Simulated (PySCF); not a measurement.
The vertical singlet excitations below were computed for one of the candidates. Method used: TDDFT wB97X-D/def2-SVPD, vertical, gas phase, core orbitals frozen in the response (PySCF 2.14.0, density-fitted response routines). Geometries: PBE0-D3(BJ)/def2-SVP, one conformer each.

```json
{"state": "S1", "E (eV)": "7.22", "f": "0.0007"}
{"state": "S2", "E (eV)": "7.51", "f": "0.0008"}
{"state": "S3", "E (eV)": "7.53", "f": "0.0029"}
{"state": "S4", "E (eV)": "7.77", "f": "0.0054"}
{"state": "S5", "E (eV)": "7.89", "f": "0.0063"}
{"state": "S6", "E (eV)": "8.41", "f": "0.0025"}
{"state": "S7", "E (eV)": "8.56", "f": "0.030"}
{"state": "S8", "E (eV)": "8.60", "f": "0.052"}
{"state": "S9", "E (eV)": "8.66", "f": "0.022"}
{"state": "S10", "E (eV)": "8.91", "f": "0.011"}
```

Question: Which candidate is it? All have the formula C3H5ClO.
A. `O(C)/C=C\Cl`
B. `C=C(Cl)CO`
C. `CO/C=C/Cl`
D. `ClC1COC1`
E. `C=C(Cl)OC`

Answer: D. Its S1, at 7.22 eV, is the highest among the candidates; the nearest of the others has S1 at 6.77 eV. S1 is HOMO→LUMO (59%), HOMO→LUMO+2 (30%). Löwdin shares by element: HOMO oxygen 58%, carbon 20% or more, hydrogen 6% or more (atoms not listed hold the other 17%); LUMO chlorine 50%, carbon 32% (atoms not listed hold the other 17%). At the same level the other candidates give, for their lowest levels:
- `C=C(Cl)OC`: 6.43 eV (f 0.045); 6.75 eV (f 0.293); 7.13 eV (f 0.027); 7.66 eV (f 0.014); 7.95 eV (f 0.002); T1 4.21 eV; HOMO -8.95, LUMO 1.78 eV
- `CO/C=C/Cl`: 6.06 eV (f 0.003); 6.55 eV (f 0.315); 6.79 eV (f 0.011); 7.20 eV (f 0.000); 7.79 eV (f 0.015); T1 4.17 eV; HOMO -8.51, LUMO 2.11 eV
- `CO/C=C\Cl`: 6.03 eV (f 0.002); 6.58 eV (f 0.011); 6.60 eV (f 0.274); 7.43 eV (f 0.000); 7.78 eV (f 0.005); T1 4.25 eV; HOMO -8.47, LUMO 2.15 eV
- `C=C(Cl)CO`: 6.77 eV (f 0.139); 6.83 eV (f 0.057); 7.02 eV (f 0.113); 7.63 eV (f 0.003); 7.66 eV (f 0.003); T1 4.27 eV; HOMO -9.60, LUMO 1.27 eV
Triplets come from the Tamm–Dancoff approximation.

Run times: 5 timed runs behind this (TDDFT wB97X-D/def2-SVPD; inputs of 10 atoms) took 27 to 60 s of wall time each (median 52 s), on one thread (processor not recorded).
